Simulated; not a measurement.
Molecule: CH$_{7}$BO$_{2}$Si, charge 0, multiplicity 1. SMILES: C[SiH2]B(O)O
Geometry from a B3LYP-D3(BJ)/def2-TZVP optimisation:
```xyz
12

C      2.2095     0.4441     0.2792
Si     0.8303    -0.7765    -0.1387
B     -0.9884     0.1312    -0.0397
O     -1.1591     1.4534     0.2890
O     -2.1060    -0.5970    -0.3110
H      2.2182     1.2844    -0.4193
H      3.1894    -0.0333     0.2290
H      2.0909     0.8431     1.2897
H      1.0587    -1.3231    -1.5018
H      0.8865    -1.9198     0.8094
H     -0.3432     1.9271     0.4720
H     -2.9192    -0.0788    -0.2378
```
Charge 0, spin multiplicity 1.


Quantity: enthalpy of formation at 298 K (from the atomisation energy, B3LYP-D3(BJ)/def2-TZVP harmonic zero-point and thermal terms from the program, and the atoms' enthalpies of formation in the G2/97 table, which holds older values for B and Si; no spin-orbit terms, and no core term in the frozen-core levels), in eV. Valence correlation only, unless marked. UHF or UKS for open shells. Spin-orbit coupling is left out. No relativistic terms. The coupled-cluster limit lacks core correlation, which all-electron functionals hold. CBS(X,Y): correlation extrapolated as X^-3; Hartree-Fock from the larger set.

```json
[
 {"level": "LC-wPBE-D4/def2-TZVPD", "program": "unnamed code + dftd4", "enthalpy of formation at 298 K (eV)": "-6.61", "minus last row": "0.01"},
 {"level": "wB97M-V/def2-TZVPD", "program": "unnamed code", "enthalpy of formation at 298 K (eV)": "-6.64", "minus last row": "-0.02"},
 {"level": "MP2/aug-cc-pV(D+d)Z", "program": "unnamed code", "enthalpy of formation at 298 K (eV)": "-4.28", "minus last row": "2.34"},
 {"level": "SCS-MP2/cc-pV(D+d)Z", "program": "unnamed code", "enthalpy of formation at 298 K (eV)": "-3.30", "minus last row": "3.32"},
 {"level": "SCS-MP2/aug-cc-pV(Q+d)Z", "program": "unnamed code", "enthalpy of formation at 298 K (eV)": "-6.91", "minus last row": "-0.29"},
 {"level": "CCSD(T)/cc-pV(D+d)Z", "program": "unnamed code", "enthalpy of formation at 298 K (eV)": "-2.93", "minus last row": "3.69"},
 {"level": "CCSD(T)/CBS(aug-cc-pV(T+d)Z,aug-cc-pV(Q+d)Z)", "program": "unnamed code", "enthalpy of formation at 298 K (eV)": "-6.62", "minus last row": "0.00"}
]
```
